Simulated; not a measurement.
Gas-phase electronic energies from the program, PBE0-D4/def2-TZVP geometries. CBS: MP2 limit from def2 TZ/QZ plus the TZ coupled-cluster correction, frozen cores. Functionals use def2-TZVPP. B3LYP here is the variant with VWN-RPA as its local correlation; programs differ in this. Each species was taken in one conformer, which may not be the lowest.

Reaction (isomerisation): `CC(C)CN` → `CCC(C)N`

(1) Is it downhill or uphill in electronic energy at CCSD(T)/CBS, and by how much? (An estimate is asked.)

(2) What do these levels give: r2SCAN-D4, PBE0-D4, r2SCAN, B3LYP, BHLYP, HF/def2-TZVPP? (Best estimate.)

Largest T1 diagnostic among the species: 0.009.

Results:

(1) The program gave: Downhill: ΔE = -4.9 kJ/mol.

(2) Computed: r2SCAN-D4 -5.0, PBE0-D4 -4.5, r2SCAN -5.1, B3LYP -5.0, BHLYP -5.0, HF/def2-TZVPP -5.1 kJ/mol.

Leaving LDA and LC-ωPBE aside and taking each functional with its dispersion term where it has one, the values, not all of them listed here, spread over 0.9 kJ/mol, from B97M-V to HSE06-D4.

Wall times of runs on species here (16 atoms): PBE0-D4/def2-TZVPP single point (2 runs), 3.5 to 3.7 s each; CCSD(T)/def2-TZVPP single point (2 runs), 11 to 16 min each. They ran on 4 threads of Intel Xeon Platinum 8375C (where recorded). Some hosts were shared, and the program was a development build.
